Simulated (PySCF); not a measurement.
Isoxazole, C3H3NO, SMILES c1cnoc1, point group Cs.

Force field and properties: B3LYP/pcSseg-1 (PySCF, grid level 2). Vibrational terms come from second-order perturbation theory with semi-diagonal cubic constants, by steps of ±0.6 along the normal coordinates of each isotopologue. The parent has the commonest isotopes.

Equilibrium geometry (Å):

```json
{"atom": "C1", "x": "0.0108", "y": "0.7776", "z": "-0.1350"}
{"atom": "C2", "x": "1.0888", "y": "-0.1454", "z": "-0.0306"}
{"atom": "N3", "x": "0.6777", "y": "-1.3697", "z": "0.1794"}
{"atom": "O4", "x": "-0.7152", "y": "-1.2858", "z": "0.2202"}
{"atom": "C5", "x": "-1.0832", "y": "-0.0078", "z": "0.0319"}
{"atom": "H6", "x": "0.0511", "y": "1.8437", "z": "-0.3055"}
{"atom": "H7", "x": "2.1541", "y": "0.0420", "z": "-0.1016"}
{"atom": "H8", "x": "-2.1478", "y": "0.1830", "z": "0.0430"}
```

An isotope shift is δ(isotopologue) − δ(parent), that is, the negative of the change in the averaged GIAO shielding; n counts bonds from the nearest label (0: the labelled atom itself). These are computed values; those of heavy atoms are rounded to 5 ppb, about the numerical noise. One-bond deuterium shifts of ¹³C at such levels come out too large, by a quarter to a half.

Q: What isotope shifts arise with ²H at 7?

A: 
```
nucleus  n  0 K (ppb)  100 K (ppb)
     H7  0        -78          -78
     C2  1       -290         -290
     C1  2       -125         -125
     N3  2       -255         -255
     O4  3       -390         -395
     C5  3         15           15
     H6  3         -1           -1
     H8  4         -1           -1
```

Q: What isotope shifts arise with ¹³C at 1?

A: 
| nucleus | n | 0 K (ppb) | 100 K (ppb) |
| --- | --- | --- | --- |
| C1 | 0 | -30 | -30 |
| C2 | 1 | -15 | -15 |
| C5 | 1 | -25 | -25 |
| H6 | 1 | -3 | -3 |
| N3 | 2 | 5 | 5 |
| O4 | 2 | -10 | -10 |
| H7 | 2 | 0 | -1 |
| H8 | 2 | -1 | -1 |

Q: What isotope shifts arise with ¹⁵N at 3, ²H at 7?

A: 
| nucleus | n | 0 K (ppb) | 100 K (ppb) |
| --- | --- | --- | --- |
| N3 | 0 | -420 | -425 |
| H7 | 0 | -80 | -80 |
| C2 | 1 | -325 | -320 |
| O4 | 1 | -525 | -530 |
| C1 | 2 | -120 | -120 |
| C5 | 2 | 5 | 5 |
| H6 | 3 | 0 | 0 |
| H8 | 3 | -2 | -2 |

Run time: the PySCF run behind this (8 atoms in its input) took 26 min of wall time on one thread of Intel Xeon Platinum 8488C, with a peak memory of 0.55 GiB. The host was shared, so the time is rough.
